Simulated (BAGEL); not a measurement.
# One shape, several levels: quartet C3H4NO

Wanted: a comparison of 4 runs (UHF/STO-3G, UHF/3-21G, ROHF/6-31G*, UHF/6-31G*) of quartet C3H4NO. 

The calculation is run with BAGEL 1.2.2.

3 further runs of the same task are left out: 2 that didn't finish, 1 set aside as unsound or not needed.

## Step 1: Starting point

C3H4NO has 9 atoms, charge 0, and is taken as a quartet. SMILES of the parent species: `CC(=O)C=[N]`. The coordinates come from a GFN2-xTB relaxation. This is one conformer, not always the lowest. That shape belongs to the parent species and isn't relaxed for this state.

Bond lengths: C1–C2 1.492 Å, C2–O3 1.195 Å, C2–C4 1.544 Å, C4–N5 1.214 Å, C1–H6 1.087 Å, C1–H7 1.089 Å, C1–H8 1.089 Å, C4–H9 1.094 Å. Some angles: C1–C2–O3 126.9°, C1–C2–C4 112.5°, O3–C2–C4 120.7°, C2–C4–N5 123.3°, C2–C1–H6 110.5°, C2–C1–H7 109.1°, C2–C1–H8 108.6°, C2–C4–H9 110.4°, N5–C4–H9 126.2°, H6–C1–H7 109.8°.

## Step 2: The energy at UHF/STO-3G (density fitting with qzvpp-jkfit) (run 1)

Input file job.json:

```json
{ "bagel" : [

{
  "title" : "molecule",
  "basis" : "sto-3g",
  "df_basis" : "qzvpp-jkfit",
  "angstrom" : true,
  "geometry" : [
    { "atom" : "C", "xyz" : [    0.794210,   -0.677020,    0.459330 ] },
    { "atom" : "C", "xyz" : [    0.297860,    0.418670,   -0.422760 ] },
    { "atom" : "O", "xyz" : [    0.947530,    1.088610,   -1.168380 ] },
    { "atom" : "C", "xyz" : [   -1.229510,    0.618200,   -0.313110 ] },
    { "atom" : "N", "xyz" : [   -2.012980,   -0.298500,   -0.171650 ] },
    { "atom" : "H", "xyz" : [    1.839530,   -0.890810,    0.250800 ] },
    { "atom" : "H", "xyz" : [    0.679060,   -0.377390,    1.500350 ] },
    { "atom" : "H", "xyz" : [    0.170300,   -1.556300,    0.304690 ] },
    { "atom" : "H", "xyz" : [   -1.486000,    1.674540,   -0.439260 ] }
  ]
},
{ "title" : "uhf", "nopen" : 3 },
{ "title" : "print", "file" : "orbitals.molden", "orbitals" : true }

]}
```

Launch:

```bash
$ BAGEL_NUM_THREADS=1 BAGEL job.json > job.out
```

What it wrote:

```text
* using 1 threads per process

  ===============================================================
  ===============================================================

  *** Geometry ***

  { "atom" : "C", "xyz" : [      1.500839,     -1.279382,      0.868008 ] },
  { "atom" : "C", "xyz" : [      0.562874,      0.791172,     -0.798901 ] },
  { "atom" : "O", "xyz" : [      1.790572,      2.057175,     -2.207918 ] },
  { "atom" : "C", "xyz" : [     -2.323437,      1.168229,     -0.591692 ] },
  { "atom" : "N", "xyz" : [     -3.803981,     -0.564083,     -0.324371 ] },
  { "atom" : "H", "xyz" : [      3.476208,     -1.683387,      0.473943 ] },
  { "atom" : "H", "xyz" : [      1.283237,     -0.713164,      2.835251 ] },
  { "atom" : "H", "xyz" : [      0.321820,     -2.940981,      0.575781 ] },
  { "atom" : "H", "xyz" : [     -2.808133,      3.164422,     -0.830081 ] },

  Number of auxiliary basis functions:      451

  Since a DF basis is specified, we compute 2- and 3-index integrals:
    o Being stored without compression. Storage requirement is 0.003 GB

  Number of basis functions:       29
  Number of electrons      :       37

    * METHOD: MOLECULE                             0.13

  *** Open-shell HF ***

  === Nuclear Repulsion ===
   153.3293290753

      * DIIS with orbital gradients will be used.

  === UHF iteration (sto-3g) ===
      0       -241.69582338          0.04762676           0.03
      1       -241.86110474          0.02798037           0.03
      2       -241.92476173          0.01428247           0.03
      3       -241.94552166          0.00506573           0.03
      4       -241.95880663          0.00187007           0.03
      5       -241.96221838          0.00091517           0.03
[... 19 lines of this table left out ...]
     25       -241.96558907          0.00000001           0.03
     26       -241.96558907          0.00000001           0.03
    * SCF iteration converged.

    * S^2 (UHF) is 4.0041

    * Permanent dipole moment:
           (   -0.457744,    -0.306431,    -0.136962) a.u.

    * METHOD: UHF                                  0.82

    * METHOD: PRINT                                0.00

  ===============================================================
```

Wall time 1.1 s (1 thread of Arm Neoverse V2, shared host).

## Step 3: The energy at UHF/3-21G (density fitting with qzvpp-jkfit) (run 2)

Input file input.json:

```json
{ "bagel": [

{
  "title": "molecule",
  "basis": "3-21g",
  "df_basis": "qzvpp-jkfit",
  "angstrom": true,
  "geometry": [
    { "atom": "C", "xyz": [    0.794210,   -0.677020,    0.459330 ] },
    { "atom": "C", "xyz": [    0.297860,    0.418670,   -0.422760 ] },
    { "atom": "O", "xyz": [    0.947530,    1.088610,   -1.168380 ] },
    { "atom": "C", "xyz": [   -1.229510,    0.618200,   -0.313110 ] },
    { "atom": "N", "xyz": [   -2.012980,   -0.298500,   -0.171650 ] },
    { "atom": "H", "xyz": [    1.839530,   -0.890810,    0.250800 ] },
    { "atom": "H", "xyz": [    0.679060,   -0.377390,    1.500350 ] },
    { "atom": "H", "xyz": [    0.170300,   -1.556300,    0.304690 ] },
    { "atom": "H", "xyz": [   -1.486000,    1.674540,   -0.439260 ] }
  ]
},
{
  "title": "uhf",
  "nopen": 3
},
{
  "title": "print",
  "file": "orbitals.molden",
  "orbitals": true
}

]}
```

Launch:

```bash
$ BAGEL_NUM_THREADS=1 BAGEL input.json > input.out
```

What it wrote:

```text
* using 1 threads per process

  ===============================================================
  ===============================================================

  *** Geometry ***

  { "atom" : "C", "xyz" : [      1.500839,     -1.279382,      0.868008 ] },
  { "atom" : "C", "xyz" : [      0.562874,      0.791172,     -0.798901 ] },
  { "atom" : "O", "xyz" : [      1.790572,      2.057175,     -2.207918 ] },
  { "atom" : "C", "xyz" : [     -2.323437,      1.168229,     -0.591692 ] },
  { "atom" : "N", "xyz" : [     -3.803981,     -0.564083,     -0.324371 ] },
  { "atom" : "H", "xyz" : [      3.476208,     -1.683387,      0.473943 ] },
  { "atom" : "H", "xyz" : [      1.283237,     -0.713164,      2.835251 ] },
  { "atom" : "H", "xyz" : [      0.321820,     -2.940981,      0.575781 ] },
  { "atom" : "H", "xyz" : [     -2.808133,      3.164422,     -0.830081 ] },

  Number of auxiliary basis functions:      451

  Since a DF basis is specified, we compute 2- and 3-index integrals:
    o Being stored without compression. Storage requirement is 0.010 GB

  Number of basis functions:       53
  Number of electrons      :       37

    * METHOD: MOLECULE                             0.13

  *** Open-shell HF ***

  === Nuclear Repulsion ===
   153.3293290753

      * DIIS with orbital gradients will be used.

  === UHF iteration (3-21g) ===
      0       -243.44747441          0.04672955           0.05
      1       -243.58632205          0.03424311           0.06
      2       -243.64607289          0.02264029           0.06
      3       -243.68477593          0.00520655           0.05
      4       -243.70262785          0.00280171           0.05
      5       -243.70704256          0.00157825           0.05
[... 26 lines of this table left out ...]
     32       -243.71101099          0.00000001           0.05
     33       -243.71101099          0.00000001           0.05
    * SCF iteration converged.

    * S^2 (UHF) is 3.9542

    * Permanent dipole moment:
           (   -0.536398,    -0.271017,    -0.302470) a.u.

    * METHOD: UHF                                  1.94

    * METHOD: PRINT                                0.00

  ===============================================================
```

Wall time 2.2 s (1 thread of Arm Neoverse V2, shared host).

Run 3 isn't shown in full; the table further down has it.

## Step 4: The energy at UHF/6-31G(d) (density fitting with qzvpp-jkfit, spherical functions) (run 4)

Input file job.json:

```json
{ "bagel" : [

{
  "title" : "molecule",
  "basis" : "6-31gs.json",
  "df_basis" : "qzvpp-jkfit",
  "angstrom" : true,
  "geometry" : [
    { "atom" : "C", "xyz" : [       0.794210,      -0.677020,       0.459330 ] },
    { "atom" : "C", "xyz" : [       0.297860,       0.418670,      -0.422760 ] },
    { "atom" : "O", "xyz" : [       0.947530,       1.088610,      -1.168380 ] },
    { "atom" : "C", "xyz" : [      -1.229510,       0.618200,      -0.313110 ] },
    { "atom" : "N", "xyz" : [      -2.012980,      -0.298500,      -0.171650 ] },
    { "atom" : "H", "xyz" : [       1.839530,      -0.890810,       0.250800 ] },
    { "atom" : "H", "xyz" : [       0.679060,      -0.377390,       1.500350 ] },
    { "atom" : "H", "xyz" : [       0.170300,      -1.556300,       0.304690 ] },
    { "atom" : "H", "xyz" : [      -1.486000,       1.674540,      -0.439260 ] }
  ]
},

{
  "title" : "uhf",
  "nopen" : 3
},

{
  "title" : "print",
  "file" : "orbitals.molden",
  "orbitals" : true
}

]}
```

The basis set 6-31G* is read from a file made from the Basis Set Exchange's data (not shown).

Launch:

```bash
$ BAGEL_NUM_THREADS=1 BAGEL job.json > job.out
```

What it wrote:

```text
* using 1 threads per process

  ===============================================================
  ===============================================================

  *** Geometry ***

  { "atom" : "C", "xyz" : [      1.500839,     -1.279382,      0.868008 ] },
  { "atom" : "C", "xyz" : [      0.562874,      0.791172,     -0.798901 ] },
  { "atom" : "O", "xyz" : [      1.790572,      2.057175,     -2.207918 ] },
  { "atom" : "C", "xyz" : [     -2.323437,      1.168229,     -0.591692 ] },
  { "atom" : "N", "xyz" : [     -3.803981,     -0.564083,     -0.324371 ] },
  { "atom" : "H", "xyz" : [      3.476208,     -1.683387,      0.473943 ] },
  { "atom" : "H", "xyz" : [      1.283237,     -0.713164,      2.835251 ] },
  { "atom" : "H", "xyz" : [      0.321820,     -2.940981,      0.575781 ] },
  { "atom" : "H", "xyz" : [     -2.808133,      3.164422,     -0.830081 ] },

  Number of auxiliary basis functions:      451

  Since a DF basis is specified, we compute 2- and 3-index integrals:
    o Being stored without compression. Storage requirement is 0.022 GB

  Number of basis functions:       78
  Number of electrons      :       37

    * METHOD: MOLECULE                             0.18

  *** Open-shell HF ***

  === Nuclear Repulsion ===
   153.3293290753

      * DIIS with orbital gradients will be used.

  === UHF iteration (6-31gs.json) ===
      0       -244.73614630          0.04086617           0.09
      1       -244.90862758          0.03181197           0.09
      2       -244.98087650          0.02292673           0.09
      3       -245.04861388          0.00434207           0.09
      4       -245.06616423          0.00307609           0.09
      5       -245.07548443          0.00198493           0.09
[... 27 lines of this table left out ...]
     33       -245.08367582          0.00000001           0.09
     34       -245.08367582          0.00000001           0.09
    * SCF iteration converged.

    * S^2 (UHF) is 3.9290

    * Permanent dipole moment:
           (   -0.600196,    -0.321093,    -0.236651) a.u.

    * METHOD: UHF                                  3.34

    * METHOD: PRINT                                0.01

  ===============================================================
```

Wall time 3.9 s (1 thread of Arm Neoverse V2, shared host); peak memory 0.1 GiB.

## Step 5: Overview of the runs

```
run                                                                level  energy (Eh)  dipole moment (D)   ⟨S²⟩  wall time
  1                        UHF/STO-3G (density fitting with qzvpp-jkfit)  -241.965589               1.44  4.004      1.1 s
  2                         UHF/3-21G (density fitting with qzvpp-jkfit)  -243.711011               1.71  3.954      2.2 s
  3  ROHF/6-31G* (density fitting with qzvpp-jkfit, spherical functions)  -245.061001               1.98  3.750      3.6 s
  4   UHF/6-31G* (density fitting with qzvpp-jkfit, spherical functions)  -245.083676               1.83  3.929      3.9 s
```

## Step 6: Summary of results

| quantity | value |
| --- | --- |
| run 4: total energy | -245.08368 Eh |
| run 4: dipole moment | 1.83 D |
| run 4: ⟨S²⟩ | 3.929 |

**Reading.** The dipole moment (its size) runs from 1.44 D (UHF/STO-3G) to 1.98 D (ROHF/6-31G*). The two ends differ in method and basis. In run 1 the basis is minimal, so the values are rough. Spin contamination of the reference: run 1 ⟨S²⟩ = 4.00, run 2 ⟨S²⟩ = 3.95, run 4 ⟨S²⟩ = 3.93. All runs together took 11 s, the longest 3.9 s.
